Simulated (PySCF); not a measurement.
Gas-phase reaction: 2 BF3.H2O + 2 HBO2 → 2 B + 2 B(OH)3 + 3 F2

Method: PySCF energies plus ideal-gas RRHO corrections (1 bar). † marks an energy on the PBE0/def2-TZVP geometry and frequencies; other levels use their own. MP2 freezes the core. 6-31G* has spherical d functions here. Open shells (unrestricted): B (multiplicity 2, electronic degeneracy 6); the rest are closed-shell singlets. Spin-orbit splitting is ignored; it lowers the true energy and changes the entropy of B. B3LYP is the form with VWN-RPA correlation. Adducts (BF3.H2O) have no counterpoise correction, and HF, PBE, BLYP, B3LYP and PBE0 lack dispersion. BF3.H2O: computed as isolated molecules; such fragments, hydroxides, amides, oligomers or adducts are transient or little studied in the gas. MP2 isn't extrapolated to the basis-set limit; its ΔH°(298 K) is 3225.5 kJ in def2-SVP and 3171.7 kJ in def2-TZVPP. The harmonic model lacks anharmonicity and excited electronic states, which grow with temperature; levels with a mode under 35 cm⁻¹ are left out. Internal rotation in BF3.H2O, B(OH)3 is treated as a harmonic vibration of one conformer, which makes the entropy rough.

ΔH° and ΔS° at 298 K: B3LYP/6-31G* 3038 kJ, 331 J/K; BLYP/def2-TZVP† 2951 kJ, 327 J/K; HF/def2-TZVP† 3004 kJ, 327 J/K; MP2/def2-SVP† 3225 kJ, 327 J/K.

**Question.** With the heat capacities included, give log10 K (1 bar) at 800, 1000, 1200, 1800, 2000 K from B3LYP/6-31G*, BLYP/def2-TZVP†, HF/def2-TZVP†, MP2/def2-SVP†.

**Answer.** 
```csv
T (K),B3LYP/6-31G*,BLYP/def2-TZVP†,HF/def2-TZVP†,MP2/def2-SVP†
800,-181.1,-175.6,-179.1,-193.5
1000,-141.4,-137.1,-139.9,-151.4
1200,-115.0,-111.4,-113.7,-123.4
1800,-71.0,-68.6,-70.2,-76.6
2000,-62.2,-60.1,-61.5,-67.3
```
